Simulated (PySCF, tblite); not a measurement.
# C3H6N2: diradical character, part 2 of 4

tblite 0.8.0 and PySCF 2.14.0. Atoms count from 0. Earlier steps stand in the parts before.

## Step 8: Diradical character: PBE0/def2-SVP, geometry of multiplicity 3

The job: settings as JSON, then the geometry in Å.

```
{"job": {"kind": "bs", "xc": "PBE0", "basis": "def2-SVP", "rks": true, "grid": 1}, "charge": 0, "high_spin_multiplicity": 3}
C     -1.237518     1.314082    -0.101724
C     -0.284033     0.313398     0.179872
N      0.936582     0.473550    -0.418070
N      1.791257    -0.533097    -0.301697
C     -0.594615    -0.753013     1.045688
H     -2.235445     1.274719     0.336443
H     -0.967699     2.142987    -0.757326
H      1.433944    -1.486372    -0.218234
H      2.604475    -0.440015    -0.897981
H     -1.593282    -0.835144     1.476915
H      0.157182    -1.465752     1.389185
```

With the program's defaults for keys left out, this is: PBE0/def2-SVP high-spin, broken-symmetry and restricted single points, gas phase.

The log of the run:

```text
high-spin state, multiplicity 3
final grid: 40616 points
cycle   1  E = -226.8721196434  dE = -2.432e-02  |g| = 6.402e-02  |ddm| = 4.521e-01
cycle   2  E = -226.8739430833  dE = -1.823e-03  |g| = 5.881e-02  |ddm| = 1.646e-01
cycle   3  E = -226.8759777289  dE = -2.035e-03  |g| = 1.707e-02  |ddm| = 7.942e-02
cycle   4  E = -226.8762143206  dE = -2.366e-04  |g| = 1.112e-02  |ddm| = 2.938e-02
cycle   5  E = -226.8763270500  dE = -1.127e-04  |g| = 2.324e-03  |ddm| = 2.101e-02
cycle   6  E = -226.8763300033  dE = -2.953e-06  |g| = 1.172e-03  |ddm| = 3.529e-03
cycle   7  E = -226.8763308535  dE = -8.502e-07  |g| = 2.755e-04  |ddm| = 1.890e-03
cycle   8  E = -226.8763309232  dE = -6.970e-08  |g| = 1.711e-04  |ddm| = 6.095e-04
cycle   9  E = -226.8763309476  dE = -2.435e-08  |g| = 5.723e-05  |ddm| = 3.105e-04
cycle  10  E = -226.8763309525  dE = -4.948e-09  |g| = 1.841e-05  |ddm| = 1.542e-04
converged SCF energy = -226.8763309525

broken-symmetry state, M_S = 0, start: spins of the second site flipped
final grid: 40616 points
cycle   1  E = -226.8563130694  dE = -8.741e-03  |g| = 7.221e-02  |ddm| = 2.576e-01
cycle   2  E = -226.8446140655  dE =  1.170e-02  |g| = 1.586e-01  |ddm| = 2.811e-01
cycle   3  E = -226.8604103525  dE = -1.580e-02  |g| = 1.370e-02  |ddm| = 1.919e-01
cycle   4  E = -226.8605812447  dE = -1.709e-04  |g| = 1.318e-02  |ddm| = 3.031e-02
cycle   5  E = -226.8607153523  dE = -1.341e-04  |g| = 2.417e-03  |ddm| = 2.127e-02
cycle   6  E = -226.8607426261  dE = -2.727e-05  |g| = 2.241e-03  |ddm| = 1.208e-02
cycle   7  E = -226.8607626553  dE = -2.003e-05  |g| = 1.634e-03  |ddm| = 1.020e-02
cycle   8  E = -226.8607823089  dE = -1.965e-05  |g| = 1.135e-03  |ddm| = 1.253e-02
cycle   9  E = -226.8608013974  dE = -1.909e-05  |g| = 7.187e-04  |ddm| = 1.670e-02
cycle  10  E = -226.8608113602  dE = -9.963e-06  |g| = 5.002e-04  |ddm| = 1.493e-02
cycle  11  E = -226.8608147519  dE = -3.392e-06  |g| = 1.406e-04  |ddm| = 1.342e-02
cycle  12  E = -226.8608147954  dE = -4.349e-08  |g| = 8.490e-05  |ddm| = 9.590e-04
cycle  13  E = -226.8608148058  dE = -1.045e-08  |g| = 3.258e-05  |ddm| = 5.138e-04
cycle  14  E = -226.8608148061  dE = -3.277e-10  |g| = 1.893e-05  |ddm| = 1.014e-04
converged SCF energy = -226.8608148061

<S^2> high spin = 2.0431, broken symmetry = 0.9839
E(HS) - E(BS) = -3405.40 cm-1
J_noodleman = 3405.40 cm-1
J_unprojected = 1702.70 cm-1
J_yamaguchi = 3215.27 cm-1

restricted closed-shell singlet
final grid: 40616 points
cycle   1  E = -226.1217626105  dE =  6.348e-01  |g| = 1.455e+00  |ddm| = 2.369e+00
cycle   2  E = -220.2016526916  dE =  5.920e+00  |g| = 4.151e+00  |ddm| = 1.079e+01
cycle   3  E = -226.5824859901  dE = -6.381e+00  |g| = 9.282e-01  |ddm| = 1.035e+01
cycle   4  E = -226.6363403244  dE = -5.385e-02  |g| = 7.411e-01  |ddm| = 1.345e+00
cycle   5  E = -226.7615598136  dE = -1.252e-01  |g| = 4.128e-01  |ddm| = 1.571e+00
cycle   6  E = -226.7993471576  dE = -3.779e-02  |g| = 2.469e-01  |ddm| = 7.521e-01
cycle   7  E = -226.8098604340  dE = -1.051e-02  |g| = 1.817e-01  |ddm| = 6.607e-01
cycle   8  E = -226.8181319206  dE = -8.271e-03  |g| = 8.709e-02  |ddm| = 1.332e-01
cycle   9  E = -226.8200212673  dE = -1.889e-03  |g| = 4.106e-02  |ddm| = 5.730e-02
cycle  10  E = -226.8203093381  dE = -2.881e-04  |g| = 2.884e-02  |ddm| = 3.089e-02
cycle  11  E = -226.8204951507  dE = -1.858e-04  |g| = 1.384e-02  |ddm| = 1.713e-02
cycle  12  E = -226.8205422903  dE = -4.714e-05  |g| = 6.002e-03  |ddm| = 2.177e-02
cycle  13  E = -226.8205516537  dE = -9.363e-06  |g| = 2.054e-03  |ddm| = 8.938e-03
cycle  14  E = -226.8205528344  dE = -1.181e-06  |g| = 5.065e-04  |ddm| = 2.755e-03
cycle  15  E = -226.8205529087  dE = -7.424e-08  |g| = 7.095e-05  |ddm| = 6.460e-04
cycle  16  E = -226.8205529102  dE = -1.538e-09  |g| = 8.285e-06  |ddm| = 7.902e-05
converged SCF energy = -226.8205529102
```

It took 10 s on 1 thread of Arm Neoverse V1, shared host; peak memory 0.39 GiB.

From this job:

| quantity | value |
| --- | --- |
| J (Yamaguchi) | 3215 cm⁻¹ |
| low less high spin, projected | 18.8 kcal/mol |
| closed shell less high spin (no spin gap: the broken-symmetry state lies far lower) | 35.0 kcal/mol |

## Step 9: Diradical character: CAM-B3LYP/def2-SVP, geometry of multiplicity 3

Settings changed since step 8:

```diff
@@ -1,2 +1,2 @@
-{"job": {"kind": "bs", "xc": "PBE0", "basis": "def2-SVP", "rks": true, "grid": 1}, "charge": 0, "high_spin_multiplicity": 3}
+{"job": {"kind": "bs", "xc": "CAM-B3LYP", "basis": "def2-SVP", "rks": true, "grid": 1}, "charge": 0, "high_spin_multiplicity": 3}
 C     -1.237518     1.314082    -0.101724
```

Level: CAM-B3LYP/def2-SVP high-spin, broken-symmetry and restricted single points, gas phase.

The log of the run:

```text
high-spin state, multiplicity 3
final grid: 40616 points
cycle   1  E = -227.0157453072  dE = -2.507e-02  |g| = 6.128e-02  |ddm| = 4.921e-01
cycle   2  E = -227.0187586744  dE = -3.013e-03  |g| = 4.257e-02  |ddm| = 1.502e-01
cycle   3  E = -227.0199819951  dE = -1.223e-03  |g| = 1.416e-02  |ddm| = 5.340e-02
cycle   4  E = -227.0203917411  dE = -4.097e-04  |g| = 9.186e-03  |ddm| = 4.320e-02
cycle   5  E = -227.0204662043  dE = -7.446e-05  |g| = 2.290e-03  |ddm| = 1.459e-02
cycle   6  E = -227.0204734228  dE = -7.219e-06  |g| = 1.183e-03  |ddm| = 6.228e-03
cycle   7  E = -227.0204746124  dE = -1.190e-06  |g| = 3.502e-04  |ddm| = 1.709e-03
cycle   8  E = -227.0204749946  dE = -3.821e-07  |g| = 1.533e-04  |ddm| = 1.353e-03
cycle   9  E = -227.0204750741  dE = -7.949e-08  |g| = 9.539e-05  |ddm| = 6.528e-04
cycle  10  E = -227.0204750896  dE = -1.557e-08  |g| = 3.396e-05  |ddm| = 2.718e-04
cycle  11  E = -227.0204750929  dE = -3.261e-09  |g| = 1.253e-05  |ddm| = 1.456e-04
converged SCF energy = -227.0204750929

broken-symmetry state, M_S = 0, start: spins of the second site flipped
final grid: 40616 points
cycle   1  E = -226.9994302534  dE = -1.062e-02  |g| = 4.518e-02  |ddm| = 1.841e-01
cycle   2  E = -227.0013557540  dE = -1.926e-03  |g| = 4.577e-02  |ddm| = 1.231e-01
cycle   3  E = -227.0028119994  dE = -1.456e-03  |g| = 1.666e-02  |ddm| = 5.743e-02
cycle   4  E = -227.0034152878  dE = -6.033e-04  |g| = 8.319e-03  |ddm| = 6.023e-02
cycle   5  E = -227.0034797823  dE = -6.449e-05  |g| = 2.819e-03  |ddm| = 1.269e-02
cycle   6  E = -227.0035184690  dE = -3.869e-05  |g| = 2.001e-03  |ddm| = 1.241e-02
cycle   7  E = -227.0035428724  dE = -2.440e-05  |g| = 1.458e-03  |ddm| = 1.023e-02
cycle   8  E = -227.0035645895  dE = -2.172e-05  |g| = 1.164e-03  |ddm| = 1.101e-02
cycle   9  E = -227.0035904206  dE = -2.583e-05  |g| = 7.842e-04  |ddm| = 1.766e-02
cycle  10  E = -227.0036053274  dE = -1.491e-05  |g| = 4.164e-04  |ddm| = 1.834e-02
cycle  11  E = -227.0036080440  dE = -2.717e-06  |g| = 2.104e-04  |ddm| = 8.028e-03
cycle  12  E = -227.0036085097  dE = -4.657e-07  |g| = 9.739e-05  |ddm| = 3.544e-03
cycle  13  E = -227.0036085587  dE = -4.896e-08  |g| = 6.959e-05  |ddm| = 1.476e-03
cycle  14  E = -227.0036085721  dE = -1.344e-08  |g| = 3.060e-05  |ddm| = 4.265e-04
cycle  15  E = -227.0036085742  dE = -2.058e-09  |g| = 1.723e-05  |ddm| = 2.098e-04
converged SCF energy = -227.0036085742

<S^2> high spin = 2.0499, broken symmetry = 0.9940
E(HS) - E(BS) = -3701.77 cm-1
J_noodleman = 3701.77 cm-1
J_unprojected = 1850.89 cm-1
J_yamaguchi = 3505.60 cm-1

restricted closed-shell singlet
final grid: 40616 points
cycle   1  E = -226.4699270341  dE =  4.289e-01  |g| = 1.290e+00  |ddm| = 2.081e+00
cycle   2  E = -224.2311667776  dE =  2.239e+00  |g| = 3.012e+00  |ddm| = 5.691e+00
cycle   3  E = -226.8958959416  dE = -2.665e+00  |g| = 4.624e-01  |ddm| = 5.006e+00
cycle   4  E = -226.9099583645  dE = -1.406e-02  |g| = 4.236e-01  |ddm| = 7.079e-01
cycle   5  E = -226.9509291495  dE = -4.097e-02  |g| = 1.450e-01  |ddm| = 3.135e-01
cycle   6  E = -226.9539789276  dE = -3.050e-03  |g| = 9.607e-02  |ddm| = 1.147e-01
cycle   7  E = -226.9565857949  dE = -2.607e-03  |g| = 2.420e-02  |ddm| = 1.087e-01
cycle   8  E = -226.9568708431  dE = -2.850e-04  |g| = 1.251e-02  |ddm| = 5.391e-02
cycle   9  E = -226.9569642339  dE = -9.339e-05  |g| = 1.205e-02  |ddm| = 3.140e-02
cycle  10  E = -226.9570988486  dE = -1.346e-04  |g| = 8.333e-03  |ddm| = 6.092e-02
cycle  11  E = -226.9571411026  dE = -4.225e-05  |g| = 2.922e-03  |ddm| = 3.427e-02
cycle  12  E = -226.9571478929  dE = -6.790e-06  |g| = 4.969e-04  |ddm| = 1.829e-02
cycle  13  E = -226.9571480106  dE = -1.178e-07  |g| = 3.359e-04  |ddm| = 1.124e-03
cycle  14  E = -226.9571480960  dE = -8.539e-08  |g| = 1.078e-04  |ddm| = 2.333e-03
cycle  15  E = -226.9571481018  dE = -5.800e-09  |g| = 3.243e-05  |ddm| = 3.725e-04
converged SCF energy = -226.9571481018
```

Wall time 14 s (1 thread of Arm Neoverse V1, shared host); peak memory 0.43 GiB.

Key values:

```
                                                                           quantity          value
                                                                      J (Yamaguchi)      3506 cm⁻¹
                                                      low less high spin, projected  20.5 kcal/mol
closed shell less high spin (no spin gap: the broken-symmetry state lies far lower)  39.7 kcal/mol
```

## Step 10: Diradical character: HF/def2-SVP, X2C in dichloromethane, other SCF options, geometry of multiplicity 3

Settings changed since step 9:

```diff
@@ -1,2 +1,2 @@
-{"job": {"kind": "bs", "xc": "CAM-B3LYP", "basis": "def2-SVP", "rks": true, "grid": 1}, "charge": 0, "high_spin_multiplicity": 3}
+{"job": {"kind": "bs", "xc": "HF", "basis": "def2-SVP", "rks": true, "grid": 1, "x2c": true, "solvent": "dichloromethane", "scf": {"conv": 1e-06, "max_cycle": 94}}, "charge": 0, "high_spin_multiplicity": 3}
 C     -1.237518     1.314082    -0.101724
```

Level: HF/def2-SVP high-spin, broken-symmetry and restricted single points, scalar X2C, IEF-PCM dichloromethane.

The log of the run:

```text
high-spin state, multiplicity 3
final grid: 40616 points
cycle   1  E = -225.7356546359  dE =  8.335e-01  |g| = 3.254e-01  |ddm| = 2.421e+00
cycle   2  E = -225.8146552662  dE = -7.900e-02  |g| = 1.314e-01  |ddm| = 4.667e-01
cycle   3  E = -225.8291129233  dE = -1.446e-02  |g| = 6.276e-02  |ddm| = 1.817e-01
cycle   4  E = -225.8355027812  dE = -6.390e-03  |g| = 3.579e-02  |ddm| = 1.137e-01
cycle   5  E = -225.8386066011  dE = -3.104e-03  |g| = 1.924e-02  |ddm| = 8.796e-02
cycle   6  E = -225.8397499491  dE = -1.143e-03  |g| = 7.687e-03  |ddm| = 6.860e-02
cycle   7  E = -225.8398781602  dE = -1.282e-04  |g| = 3.606e-03  |ddm| = 2.076e-02
cycle   8  E = -225.8399110617  dE = -3.290e-05  |g| = 1.774e-03  |ddm| = 1.061e-02
cycle   9  E = -225.8399203326  dE = -9.271e-06  |g| = 8.153e-04  |ddm| = 6.167e-03
cycle  10  E = -225.8399224599  dE = -2.127e-06  |g| = 4.181e-04  |ddm| = 2.873e-03
cycle  11  E = -225.8399230454  dE = -5.855e-07  |g| = 2.320e-04  |ddm| = 1.485e-03
converged SCF energy = -225.8399230454

broken-symmetry state, M_S = 0, start: spins of the second site flipped
final grid: 40616 points
cycle   1  E = -225.7869911134  dE = -3.237e-02  |g| = 7.248e-02  |ddm| = 2.451e-01
cycle   2  E = -225.7978999215  dE = -1.091e-02  |g| = 4.488e-02  |ddm| = 1.391e-01
cycle   3  E = -225.8045472218  dE = -6.647e-03  |g| = 2.463e-02  |ddm| = 1.465e-01
cycle   4  E = -225.8064094059  dE = -1.862e-03  |g| = 1.689e-02  |ddm| = 7.243e-02
cycle   5  E = -225.8076264276  dE = -1.217e-03  |g| = 9.896e-03  |ddm| = 6.952e-02
cycle   6  E = -225.8081523186  dE = -5.259e-04  |g| = 6.360e-03  |ddm| = 5.088e-02
cycle   7  E = -225.8083757211  dE = -2.234e-04  |g| = 3.802e-03  |ddm| = 3.118e-02
cycle   8  E = -225.8084926483  dE = -1.169e-04  |g| = 1.991e-03  |ddm| = 2.767e-02
cycle   9  E = -225.8085174348  dE = -2.479e-05  |g| = 1.052e-03  |ddm| = 1.319e-02
cycle  10  E = -225.8085225368  dE = -5.102e-06  |g| = 5.041e-04  |ddm| = 5.843e-03
cycle  11  E = -225.8085236110  dE = -1.074e-06  |g| = 1.973e-04  |ddm| = 3.053e-03
cycle  12  E = -225.8085237203  dE = -1.093e-07  |g| = 1.007e-04  |ddm| = 8.644e-04
converged SCF energy = -225.8085237203

<S^2> high spin = 2.2082, broken symmetry = 1.1506
E(HS) - E(BS) = -6891.36 cm-1
J_noodleman = 6891.36 cm-1
J_unprojected = 3445.68 cm-1
J_yamaguchi = 6516.40 cm-1

restricted closed-shell singlet
final grid: 40616 points
cycle   1  E = -225.6844710149  dE = -3.077e-02  |g| = 2.963e-01  |ddm| = 7.117e-01
cycle   2  E = -225.6940139893  dE = -9.543e-03  |g| = 2.172e-01  |ddm| = 4.300e-01
cycle   3  E = -225.7057675923  dE = -1.175e-02  |g| = 4.117e-02  |ddm| = 2.237e-01
cycle   4  E = -225.7064311637  dE = -6.636e-04  |g| = 2.568e-02  |ddm| = 4.377e-02
cycle   5  E = -225.7077415711  dE = -1.310e-03  |g| = 2.454e-02  |ddm| = 1.178e-01
cycle   6  E = -225.7090311677  dE = -1.290e-03  |g| = 2.066e-02  |ddm| = 1.322e-01
cycle   7  E = -225.7110312057  dE = -2.000e-03  |g| = 1.627e-02  |ddm| = 2.783e-01
cycle   8  E = -225.7116668028  dE = -6.356e-04  |g| = 1.013e-02  |ddm| = 1.284e-01
cycle   9  E = -225.7121839237  dE = -5.171e-04  |g| = 9.135e-03  |ddm| = 2.104e-01
cycle  10  E = -225.7122103357  dE = -2.641e-05  |g| = 3.894e-03  |ddm| = 1.715e-02
cycle  11  E = -225.7122496356  dE = -3.930e-05  |g| = 4.283e-03  |ddm| = 7.932e-02
cycle  12  E = -225.7122553466  dE = -5.711e-06  |g| = 3.674e-04  |ddm| = 8.173e-03
cycle  13  E = -225.7122552806  dE =  6.601e-08  |g| = 6.020e-04  |ddm| = 6.915e-03
converged SCF energy = -225.7122552806
```

It took 4.7 s on 1 thread of Arm Neoverse V1, shared host; peak memory 0.43 GiB.

The high-spin determinant is itself spin-contaminated (⟨S²⟩ 2.21 against 2.00), which the projection doesn't allow for.

In short:

```
                                                                           quantity          value
                                                                      J (Yamaguchi)      6516 cm⁻¹
                                                      low less high spin, projected  41.1 kcal/mol
closed shell less high spin (no spin gap: the broken-symmetry state lies far lower)  80.1 kcal/mol
```

## Step 11: Diradical character: CASSCF and SC-NEVPT2/def2-SVP (4,4) in dichloromethane, geometry of multiplicity 3

Settings changed since step 10:

```diff
@@ -1,2 +1,2 @@
-{"job": {"kind": "bs", "xc": "HF", "basis": "def2-SVP", "rks": true, "grid": 1, "x2c": true, "solvent": "dichloromethane", "scf": {"conv": 1e-06, "max_cycle": 94}}, "charge": 0, "high_spin_multiplicity": 3}
+{"job": {"kind": "cas", "basis": "def2-SVP", "active": "natural", "max": 8, "thr": 0.006, "orbitals": "average", "solvent": "dichloromethane"}, "charge": 0, "high_spin_multiplicity": 3}
 C     -1.237518     1.314082    -0.101724
```

Method: CASSCF and SC-NEVPT2/def2-SVP spin states, IEF-PCM dichloromethane.

The log of the run:

```text
start orbitals: natural orbitals of the high-spin HF determinant (converged)
active space: 4 electrons in 4 orbitals, 17 closed; orbitals optimised for multiplicities 3 1
macro   0  E = -225.7319954036  dE =  0.000e+00  |g| = 6.104e-02
macro   1  E = -225.7330745681  dE = -1.079e-03  |g| = 1.792e-02
macro   2  E = -225.7332164522  dE = -1.419e-04  |g| = 7.297e-03
macro   3  E = -225.7332435317  dE = -2.708e-05  |g| = 4.819e-03
macro   4  E = -225.7332631526  dE = -1.962e-05  |g| = 2.589e-03
macro   5  E = -225.7332656368  dE = -2.484e-06  |g| = 1.359e-03
macro   6  E = -225.7332665289  dE = -8.921e-07  |g| = 6.652e-04
macro   7  E = -225.7332668325  dE = -3.036e-07  |g| = 5.580e-04
macro   8  E = -225.7332669706  dE = -1.382e-07  |g| = 2.984e-04
macro   9  E = -225.7332669987  dE = -2.803e-08  |g| = 1.524e-04
CASSCF converged, mean energy = -225.7332669987
2S+1 = 3  root 0  E(CAS) = -225.74821936  E(NEVPT2) = -226.42833691  occupations 1.912 1.000 1.000 0.088
2S+1 = 3  root 1  E(CAS) = -225.58590018  E(NEVPT2) = -226.26583101  occupations 1.356 1.219 0.992 0.433
2S+1 = 1  root 0  E(CAS) = -225.71831463  E(NEVPT2) = -226.39977635  occupations 1.916 1.162 0.838 0.084
2S+1 = 1  root 1  E(CAS) = -225.69269438  E(NEVPT2) = -226.38469431  occupations 1.891 1.064 0.948 0.096
2S+1 = 1  root 2  E(CAS) = -225.50729437  E(NEVPT2) = -226.32721247  occupations 1.877 1.123 0.937 0.063
D(spin-spin) = 0.0288 cm-1, E/D = 0.281
D(spin-orbit) = 0.0001 cm-1, D(total) = 0.0288 cm-1, E/D = 0.280
```

Run time: 4.1 s. Hardware: 1 thread of Arm Neoverse V1, shared host; peak memory 0.43 GiB.

The solvent's field is frozen at that of the high-spin determinant; only differences between these total energies have meaning.

In short:

```
                   quantity          value
                 J (CASSCF)      3282 cm⁻¹
                 J (NEVPT2)      3134 cm⁻¹
low less high spin (NEVPT2)  17.9 kcal/mol
         diradical index y0           0.84
               zero-field D     0.029 cm⁻¹
```

## Step 12: Diradical character: PBE0/def2-SPV, geometry of multiplicity 3

Settings changed since step 11:

```diff
@@ -1,2 +1,2 @@
-{"job": {"kind": "cas", "basis": "def2-SVP", "active": "natural", "max": 8, "thr": 0.006, "orbitals": "average", "solvent": "dichloromethane"}, "charge": 0, "high_spin_multiplicity": 3}
+{"job": {"kind": "bs", "xc": "PBE0", "basis": "def2-SPV", "rks": true, "grid": 1}, "charge": 0, "high_spin_multiplicity": 3}
 C     -1.237518     1.314082    -0.101724
```

Method: PBE0/def2-SPV high-spin, broken-symmetry and restricted single points, gas phase.

The log of the run:

```text
KeyError: 'Basis set def2-SPV does not exist'
```

Hardware: 1 thread of Arm Neoverse V1, shared host.

**What went wrong.** The input was refused with the message shown. Cure: check the setting that the message names.

## Step 13: Diradical character: CASSCF and SC-NEVPT2/def2-SVP (2,2), geometry of multiplicity 1

The job: settings as JSON, then the geometry in Å.

```
{"job": {"kind": "cas", "basis": "def2-SVP", "active": "magnetic"}, "charge": 0, "high_spin_multiplicity": 3}
C     -1.228068     1.294809    -0.107925
C     -0.278565     0.316163     0.242777
N      0.983064     0.530221    -0.344520
N      1.751892    -0.540178    -0.337173
C     -0.569687    -0.739229     1.081503
H     -2.253580     1.238706     0.259994
H     -0.934435     2.115871    -0.763055
H      1.318670    -1.468848    -0.331041
H      2.604293    -0.449494    -0.877999
H     -1.576856    -0.855142     1.483374
H      0.194121    -1.437537     1.427136
```

Method: CASSCF and SC-NEVPT2/def2-SVP spin states, gas phase.

The log of the run:

```text
start orbitals: natural orbitals of the high-spin HF determinant (converged)
active space: 2 electrons in 2 orbitals, 18 closed; orbitals optimised for multiplicities 3 1
macro   0  E = -225.6630290247  dE =  0.000e+00  |g| = 2.141e-01
macro   1  E = -225.6829553664  dE = -1.993e-02  |g| = 9.225e-02
macro   2  E = -225.6868446547  dE = -3.889e-03  |g| = 6.884e-02
macro   3  E = -225.6877447720  dE = -9.001e-04  |g| = 2.986e-02
macro   4  E = -225.6887858930  dE = -1.041e-03  |g| = 3.877e-02
macro   5  E = -225.6899848955  dE = -1.199e-03  |g| = 6.658e-02
macro   6  E = -225.6904278763  dE = -4.430e-04  |g| = 3.090e-02
macro   7  E = -225.6906396773  dE = -2.118e-04  |g| = 8.182e-03
macro   8  E = -225.6906546626  dE = -1.499e-05  |g| = 3.404e-03
macro   9  E = -225.6906593142  dE = -4.652e-06  |g| = 1.890e-03
macro  10  E = -225.6906612304  dE = -1.916e-06  |g| = 1.302e-03
macro  11  E = -225.6906617303  dE = -4.999e-07  |g| = 7.316e-04
macro  12  E = -225.6906618491  dE = -1.188e-07  |g| = 2.753e-04
macro  13  E = -225.6906618769  dE = -2.786e-08  |g| = 1.814e-04
CASSCF converged, mean energy = -225.6906618769
2S+1 = 3  root 0  E(CAS) = -225.69471391  E(NEVPT2) = -226.40226533  occupations 1.000 1.000
2S+1 = 1  root 0  E(CAS) = -225.68660984  E(NEVPT2) = -226.39524744  occupations 1.204 0.796
2S+1 = 1  root 1  E(CAS) = -225.42110050  E(NEVPT2) = -226.37588343  occupations 1.887 0.113
2S+1 = 1  root 2  E(CAS) = -225.38996719  E(NEVPT2) = -226.33998957  occupations 1.898 0.102
D(spin-spin) = -0.0947 cm-1, E/D = 0.049
D(spin-orbit) = 0.0006 cm-1, D(total) = -0.0942 cm-1, E/D = 0.049
```

Run time: 3.7 s. Hardware: 1 thread of Arm Neoverse V1, shared host; peak memory 0.44 GiB.

From this job:

```csv
quantity,value
J (CASSCF),889 cm⁻¹
J (NEVPT2),770 cm⁻¹
low less high spin (NEVPT2),4.4 kcal/mol
diradical index y0,0.80
zero-field D,-0.094 cm⁻¹
```

(Continued in part 3 of 4.)
